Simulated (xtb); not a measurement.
xtb input (GFN2-xTB):

```bash
xtb mol.xyz --gfn 2 --sp --chrg 1 --uhf 0
```
mol.xyz:
```
4

F     -0.02225252     1.11779558    -0.29098290
O      0.18529947    -0.00260891     0.50398691
F     -0.07464433    -1.11750055    -0.28329124
H     -0.61032413     0.01821598     1.13657204
```

End of the output:

```
         :::::::::::::::::::::::::::::::::::::::::::::::::::::
         ::                     SUMMARY                     ::
         :::::::::::::::::::::::::::::::::::::::::::::::::::::
         :: total energy             -13.226479846416 Eh    ::
         :: gradient norm              0.031117550265 Eh/a0 ::
         :: HOMO-LUMO gap              5.831450658909 eV    ::
         ::.................................................::
         :: SCC energy               -13.238068380002 Eh    ::
         :: -> isotropic ES            0.169002959457 Eh    ::
         :: -> anisotropic ES          0.021566238201 Eh    ::
         :: -> anisotropic XC         -0.023078090621 Eh    ::
         :: -> dispersion             -0.000460115503 Eh    ::
         :: repulsion energy           0.011588533586 Eh    ::
         :: add. restraining           0.000000000000 Eh    ::
         :: total charge               1.000000000000 e     ::
         :::::::::::::::::::::::::::::::::::::::::::::::::::::

           -------------------------------------------------
          |                Property Printout                |
           -------------------------------------------------

    * Orbital Energies and Occupations

         #    Occupation            Energy/Eh            Energy/eV
      -------------------------------------------------------------
         1        2.0000           -1.2089190             -32.8964
         2        2.0000           -1.2032724             -32.7427
         3        2.0000           -1.1156781             -30.3591
         4        2.0000           -1.0349437             -28.1623
         5        2.0000           -1.0007661             -27.2322
         6        2.0000           -0.9951601             -27.0797
         7        2.0000           -0.8851729             -24.0868
         8        2.0000           -0.8805845             -23.9619
         9        2.0000           -0.8778020             -23.8862
        10        2.0000           -0.8547077             -23.2578 (HOMO)
        11                         -0.6404059             -17.4263 (LUMO)
        12                         -0.5890651             -16.0293
        13                         -0.3149979              -8.5715
      -------------------------------------------------------------
                  HL-Gap            0.2143019 Eh            5.8315 eV
             Fermi-level           -0.7475568 Eh          -20.3421 eV

     #   Z          covCN         q      C6AA      α(0)
     1   9 F        0.878     0.124     8.369     3.418
Note: The following floating-point exceptions are signalling: IEEE_DENORMAL
normal termination of xtb
     2   8 O        2.550     0.266    11.449     4.570
     3   9 F        0.878     0.124     8.369     3.418
     4   1 H        0.795     0.486     0.355     0.937

 Mol. C6AA /au·bohr⁶  :         94.757810
 Mol. C8AA /au·bohr⁸  :       1688.168474
 Mol. α(0) /au        :         12.342666

Wiberg/Mayer (AO) data.
largest (>0.10) Wiberg bond orders for each atom

 ---------------------------------------------------------------------------
     #   Z sym  total        # sym  WBO       # sym  WBO       # sym  WBO
 ---------------------------------------------------------------------------
     1   9 F    1.097 --     2 O    0.986     3 F    0.104
     2   8 O    2.721 --     3 F    0.986     1 F    0.986     4 H    0.749
     3   9 F    1.097 --     2 O    0.986     1 F    0.104
     4   1 H    0.764 --     2 O    0.749
 ---------------------------------------------------------------------------

Topologies differ in total number of bonds
Writing topology from bond orders to xtbtopo.mol

molecular dipole:
                 x           y           z       tot (Debye)
 q only:       -0.490       0.015       1.162
   full:       -0.594       0.019       1.418       3.907
molecular quadrupole (traceless):
                xx          xy          yy          xz          yz          zz
 q only:       -1.150       0.009      -0.511      -1.654       0.046       1.661
  q+dip:        0.354      -0.080      -2.676      -2.484       0.075       2.321
   full:       -0.309      -0.047      -1.996      -2.233       0.067       2.305

           -------------------------------------------------
          | TOTAL ENERGY              -13.226479846416 Eh   |
          | GRADIENT NORM               0.031117550265 Eh/α |
          | HOMO-LUMO GAP               5.831450658909 eV   |
           -------------------------------------------------

------------------------------------------------------------------------
------------------------------------------------------------------------
 total:
 SCF:
```

It need not be the lowest isomer of its formula.
